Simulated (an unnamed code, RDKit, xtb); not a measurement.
System: thioethanol, C₂H₆S, charge 0, multiplicity 1. SMILES: SCC

Atoms: C1, C2, S3, H4, H5, H6, H7, H8, H9. Bonds: C1-C2, C1-H7, C1-H8, C1-H9, C2-S3, C2-H5, C2-H6, S3-H4.

Optimised bond lengths (Å) and angles (degrees) of the anti conformer (S-H anti to C-C, not the gauche form) at several levels: GFN-FF with xtb; UFF with RDKit; B3LYP-D3(BJ)/def2-TZVP with the unnamed code.

```tsv
coordinate	GFN-FF	UFF	B3LYP-D3(BJ)/def2-TZVP
C1-C2	1.515	1.521	1.522
C1-H7	1.093	1.110	1.091
C2-S3	1.781	1.818	1.835
C2-H5	1.096	1.111	1.089
S3-H4	1.347	1.408	1.343
C2-C1-H7	112.2	109.6	110.1
C2-C1-H8	111.0	110.1	111.1
H7-C1-H8	107.7	108.8	108.1
C1-C2-S3	112.4	110.2	109.1
C1-C2-H5	110.4	109.6	110.6
```
